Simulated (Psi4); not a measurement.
**UMP3/cc-pVDZ-F12 run of SF (Monosulfur monofluoride)**

What is the energy change on altering one bond length of SF (Monosulfur monofluoride) at UMP3/cc-pVDZ-F12? 

The results are computed with Psi4 1.11.

2 further runs of the same task are left out: 1 that didn't finish, 1 set aside as unsound or not needed.

### 1 The molecule

SF: 2 atoms, total charge 0, spin state doublet. As SMILES, `F[S]`. Geometry: relaxed at GFN2-xTB.

Bond lengths: F1–S2 1.627 Å.

### 2 Energy and gradient at UMP3/cc-pVDZ-F12

run_ase.py

```python
import numpy as np
from ase.calculators.psi4 import Psi4
from ase import Atoms

atoms = Atoms(['F', 'S'], positions=[
    [0.000000, 0.000000, 0.000000],
    [0.000000, 0.000000, 1.626530],
])
calc = Psi4(atoms=atoms, method='mp3', basis='cc-pVDZ-F12', memory='1600MB', num_threads=1, charge=0, multiplicity=2, label='fs', reference='uhf')
calc.psi4.set_options({'mp_type': 'conv', 'scf_type': 'pk'})
atoms.calc = calc

forces = atoms.get_forces()
print(f'energy: {atoms.get_potential_energy():.6f} eV')
print('forces / eV A^-1')
print(np.round(forces, 5))
```

Command:

```console
$ python run_ase.py
```

fs.dat, cut to the lines that bear on the results:

```text
[...]
  Running in c1 symmetry.
[...]
  Nuclear repulsion =   46.849131793744959
[...]
  Multiplicity = 2
[...]
  Nalpha       = 13
  Nbeta        = 12
[...]
    Number of basis functions: 69
[...]
   @UHF iter   1:  -496.93269950346939   -5.60997e-01   3.99455e-03 ADIIS/DIIS
[...]
   @UHF iter  19:  -496.96371288747099    3.97904e-13   7.81383e-11 DIIS
[...]
   @S^2 Observed:                7.645098070E-01
[...]
    Orbital Energies [Eh]
    ---------------------
    Alpha Occupied:
       1A    -92.067596     2A    -26.336370     3A     -9.061979
       4A     -6.757262     5A     -6.739579     6A     -6.735639
       7A     -1.631760     8A     -0.987874     9A     -0.722069
      10A     -0.707782    11A     -0.676750    12A     -0.477072
      13A     -0.411317
    Alpha Virtual:
      14A      0.047764    15A      0.085846    16A      0.090171
      17A      0.093365    18A      0.151126    19A      0.219792
      20A      0.237711    21A      0.243556    22A      0.398762
      23A      0.444767    24A      0.445550    25A      0.460859
[...]
  @UHF Final Energy:  -496.96371288747099
   => Energetics <=
    Nuclear Repulsion Energy =             46.8491317937449594
    One-Electron Energy =                -781.7545577675385857
    Two-Electron Energy =                 237.9417130863226646
    Total Energy =                       -496.9637128874709333
  UHF NO Occupations:
  HONO-2 :   11  A 1.9995534
  HONO-1 :   12  A 1.9934292
[...]
 Multipole Moments:
 ------------------------------------------------------------------------------------
     Multipole            Electronic (a.u.)      Nuclear  (a.u.)        Total (a.u.)
 ------------------------------------------------------------------------------------
 L = 1.  Multiply by 2.5417464519 to convert [e a0] to [Debye]
 Dipole X            :         -0.0000000            0.0000000           -0.0000000
 Dipole Y            :          0.0000000            0.0000000            0.0000000
 Dipole Z            :         -0.4437616            0.9784726            0.5347110
 Magnitude           :                                                    0.5347110
[...]
	SCS-MP2 Total Energy (a.u.)        :  -497.48798963675193
	SOS-MP2 Total Energy (a.u.)        :  -497.47741336618060
[...]
	SOS-PI-MP2 Total Energy (a.u.)     :  -497.51692878761975
[...]
	MP2 Total Energy (a.u.)            :  -497.50914217789449
[...]
	SCS-MP3 Total Energy (a.u.)        :  -497.48969985657641
[...]
	MP3 Total Energy (a.u.)            :  -497.51598305719239
[...]
```

On the terminal:

```text
energy: -13538.099468 eV
forces / eV A^-1
[[-0.       0.       0.73553]
 [ 0.      -0.      -0.73553]]
```

Wall time 20 s (1 thread of AMD EPYC 7B13 (Zen 3), shared host); peak memory 0.58 GiB.

### 3 The distorted shape

fs.in

```
memory 1600 mb

molecule geom {
  0 2
  F
  S 1 1.470205
  symmetry c1
}

set globals {
  basis cc-pVDZ-F12
  reference uhf
  mp_type conv
  scf_type pk
}

result, w = gradient("mp3", return_wfn=True)
print_variables()
```

Command:

```console
$ psi4 -i fs.in -o fs.out -n 1
```

fs.out, cut to the lines that bear on the results:

```text
[...]
  Running in c1 symmetry.
[...]
  Nuclear repulsion =   51.830539507402037
[...]
  Multiplicity = 2
[...]
  Nalpha       = 13
  Nbeta        = 12
[...]
    Number of basis functions: 69
[...]
   @UHF iter   1:  -496.92638920833838   -2.38106e-01   3.87851e-03 DIIS/ADIIS
[...]
   @UHF iter  17:  -496.95627427430350    2.84217e-13   9.66234e-11 DIIS
[...]
   @S^2 Observed:                7.651772082E-01
[...]
  @UHF Final Energy:  -496.95627427430350
   => Energetics <=
    Nuclear Repulsion Energy =             51.8305395074020367
    One-Electron Energy =                -791.4108194543915715
    Two-Electron Energy =                 242.6240056726860814
    Total Energy =                       -496.9562742743034960
  UHF NO Occupations:
  HONO-2 :   11  A 1.9993653
  HONO-1 :   12  A 1.9932691
[...]
 Multipole Moments:
 ------------------------------------------------------------------------------------
     Multipole            Electronic (a.u.)      Nuclear  (a.u.)        Total (a.u.)
 ------------------------------------------------------------------------------------
 L = 1.  Multiply by 2.5417464519 to convert [e a0] to [Debye]
 Dipole X            :          0.0000000            0.0000000            0.0000000
 Dipole Y            :          0.0000000            0.0000000            0.0000000
 Dipole Z            :         -0.7353154            0.8844321            0.1491166
 Magnitude           :                                                    0.1491166
[...]
	SCS-MP2 Total Energy (a.u.)        :  -497.47282818389124
	SOS-MP2 Total Energy (a.u.)        :  -497.46210160935505
[...]
	SOS-PI-MP2 Total Energy (a.u.)     :  -497.50101140435902
[...]
	MP2 Total Energy (a.u.)            :  -497.49428133296351
[...]
	SCS-MP3 Total Energy (a.u.)        :  -497.47507796073376
[...]
	MP3 Total Energy (a.u.)            :  -497.50328044033353
[...]
```

Run time: 20 s. Hardware: 1 thread of AMD EPYC 7B13 (Zen 3), shared host; peak memory 0.57 GiB.

### 4 What came out

At UMP3/cc-pVDZ-F12:

| quantity | value |
| --- | --- |
| first shape: total energy | -497.51598 Eh |
| first shape: HOMO energy (Hartree–Fock orbitals) (highest over α and β) | -10.64 eV |
| first shape: LUMO energy (Hartree–Fock orbitals) (lowest over α and β) | -0.23 eV |
| first shape: correlation energy | -552.3 mEh |
| first shape: ⟨S²⟩ of the reference determinant | 0.765 |
| first shape: largest force on an atom | 0.736 eV/Å |
| distorted shape: total energy | -497.50328 Eh |
| distorted shape: HOMO energy (Hartree–Fock orbitals) (highest over α and β) | -9.99 eV |
| distorted shape: LUMO energy (Hartree–Fock orbitals) (lowest over α and β) | 0.25 eV |
| distorted shape: correlation energy | -547.0 mEh |
| distorted shape: ⟨S²⟩ of the reference determinant | 0.765 |
| distorted shape: largest force on an atom | 6.136 eV/Å |
| energy change with the F1–S2 bond shortened from 1.627 to 1.470 Å | 0.346 eV |

What this shows: With the F1–S2 bond shortened from 1.627 to 1.470 Å the energy rises by 0.35 eV (8.0 kcal/mol). The first shape isn't relaxed at this level, so the change isn't measured from a minimum. The largest force (first shape) is 0.74 eV/Å: the shape isn't a stationary point for this species at this level.
